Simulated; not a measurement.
Molecule: HSiO, charge 0, multiplicity 2. SMILES: O=[SiH]
Structure (B3LYP-D3(BJ)/def2-TZVP minimum search):
```
Si
O 1 1.5293
H 1 1.5278 2 117.75
```
Charge 0, spin multiplicity 2.

Wanted: enthalpy of formation at 298 K, in kcal/mol. Terms: open shells spin-unrestricted; non-relativistic; spin-orbit terms left out; no dispersion term unless named; valence correlation only; six Cartesian d functions in 6-31G* and its kin unless marked 5d. Ab initio and DFT rows: single points at B3LYP-D3(BJ) geometries, with unscaled harmonic terms from B3LYP/6-31G* at its own minima, enthalpies of formation by atomisation with measured atoms. A UHF reference is markedly spin-contaminated in at least one set, which strains HF and MP2.

| species | coefficient | E at MP2/6-31G*, Eh | E at PBE/def2-TZVPD, Eh | H(298 K) - E, kcal/mol |
|---|---|---|---|---|
| O=[SiH] (HSiO) | +1 | -364.56167 | -365.08976 | 7.73 |
| H atom | -1 | -0.49823 | -0.49962 | - |
| O atom | -1 | -74.88004 | -75.01069 | - |
| Si atom | -1 | -288.87203 | -289.22297 | - |

The atoms take no thermal term, since their enthalpies of formation at 0 K are used: the result is the sum of coefficient times E, plus the molecule's thermal term, plus number times (enthalpy of formation minus H(298) - H(0)) over the atoms. Measured values of the atoms (G2/97 table in ASE), kcal/mol:

```json
[
 {"atom": "H", "number": "1", "enthalpy of formation of the gas at 0 K": "51.63", "H(298) - H(0) of the element's standard state": "1.01"},
 {"atom": "O", "number": "1", "enthalpy of formation of the gas at 0 K": "58.99", "H(298) - H(0) of the element's standard state": "1.04"},
 {"atom": "Si", "number": "1", "enthalpy of formation of the gas at 0 K": "106.60", "H(298) - H(0) of the element's standard state": "0.76"}
]
```

 1 Eh = 627.5095 kcal/mol.

### Question
Work the quantity out at each level.

### Answer

- MP2/6-31G*: the sum of coefficient times E is -0.31137 Eh, or -195.39 kcal/mol; the thermal terms add 7.73; the atoms' measured terms add 214.41. Result: 26.8 kcal/mol.
- PBE/def2-TZVPD: the sum of coefficient times E is -0.35648 Eh, or -223.69 kcal/mol; the thermal terms add 7.73; the atoms' measured terms add 214.41. Result: -1.6 kcal/mol.
